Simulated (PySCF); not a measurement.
Computed spin Hamiltonian

Compound: C5H10N (doublet state).
Cartesian coordinates in Å at the GFN2-xTB level; atoms count from 1:
```
atom  x, y, z in Å
C1     2.1064    0.0627    0.1034
C2     0.6532   -0.2930    0.4233
C3    -0.2042   -0.6524   -0.8101
C4    -1.6056   -0.2410   -0.3641
C5    -1.3037    0.9246    0.5952
N6    -0.0025    0.7555    1.1121
H7     2.6023   -0.7837   -0.3656
H8     2.6312    0.3276    1.0165
H9     2.1368    0.9139   -0.5724
H10    0.6747   -1.1579    1.1124
H11    0.1195   -0.0490   -1.6605
H12   -0.1293   -1.7042   -1.0782
H13   -2.0841   -1.0549    0.1836
H14   -2.2512    0.0523   -1.1892
H15   -2.0193    1.0200    1.4202
H16   -1.3316    1.8885    0.0617
```

The hyperfine couplings belong to this conformer and change with its torsions.

Identity: `C1C[C@H]([N]C1)C` [radical].

Computed, not measured: UKS B3LYP, pcH-1 on C H N, non-relativistic, mean-field spin-orbit, GIAO in PySCF. The structure is a single GFN2-xTB conformer in the gas phase; no vibrational or solvent corrections. A GFN2-xTB geometry isn't a minimum of the functional, and hyperfine couplings can be far from their values at a DFT geometry. Stability of the SCF solution: not tested.

```json
{
 "g1, g2, g3": "2.00212, 2.00387, 2.00678",
 "g_iso": "2.00426",
 "Form of g": "rhombic: the two nearest values differ by 38 % of g3 − g1",
 "⟨S²⟩": "0.7539 (exact 0.7500)",
 "α and β electrons": "24, 23",
 "Total energy": "-251.26969 Eh"
}
```

Hyperfine couplings atom by atom, in MHz; T1 to T3 are the principal values of the dipolar part; ρ(0) is the spin density at the nucleus:

```csv
atom,isotope,a_iso,T1,T2,T3,Mulliken spin population,ρ(0) (bohr⁻³)
C1,13C,40.0,-3.9,-3.5,7.3,0.03,0.0356
C2,13C,-32.9,-3.6,-0.2,3.8,-0.06,-0.0293
C3,13C,2.8,-1.7,-0.8,2.4,0.01,0.0025
C4,13C,-0.6,-1.4,-0.8,2.1,0.01,-0.0005
C5,13C,-34.8,-4.1,0.3,3.8,-0.07,-0.0309
N6,14N,33.3,-42.2,-41.4,83.6,0.88,0.1032
H7,1H,3.8,-2.9,-1.8,4.7,0.01,0.0009
H8,1H,-1.8,-3.9,-2.9,6.8,0.00,-0.0004
H9,1H,-2.8,-4.6,-2.5,7.1,0.00,-0.0006
H10,1H,172.5,-7.0,-3.6,10.6,0.08,0.0386
H11,1H,-1.3,-2.8,-2.4,5.3,0.00,-0.0003
H12,1H,-1.7,-2.2,-1.7,3.9,0.00,-0.0004
H13,1H,-0.7,-2.7,-2.4,5.1,0.00,-0.0002
H14,1H,-1.8,-2.1,-1.7,3.8,0.00,-0.0004
H15,1H,101.7,-6.1,-4.2,10.3,0.04,0.0227
H16,1H,176.2,-6.8,-3.7,10.5,0.08,0.0394
```

The largest Mulliken spin populations are on N6 (+0.88), H10 (+0.08), H16 (+0.08) and C5 (-0.07). No atom but N6 exceeds +0.15. The positive populations add up to 1.14 and the negative ones to -0.14, together 2S = 1.

Under fast tumbling the dipolar parts average out, and these isotropic splittings remain (the largest six): 1 × 1H (H16, I = 1/2, 2 lines) with 6.28 mT, 1 × 1H (H10, I = 1/2, 2 lines) with 6.15 mT, 1 × 1H (H15, I = 1/2, 2 lines) with 3.62 mT, 1 × 14N (N6, I = 1, 3 lines) with 1.19 mT, 1 × 1H (H14, I = 1/2, 2 lines) with 0.06 mT and 1 × 1H (H12, I = 1/2, 2 lines) with 0.06 mT.

The 13C coupling of C1 (40.0 MHz) shows only in satellite lines or after enrichment, since that isotope makes up about 1.07 % of natural carbon.

Timing: the PySCF run behind this (16 atoms in its input) took 57 s on one thread of Intel Xeon Platinum 8488C, with a peak memory of 1 GiB. The host was shared with other jobs, which can slow a run.
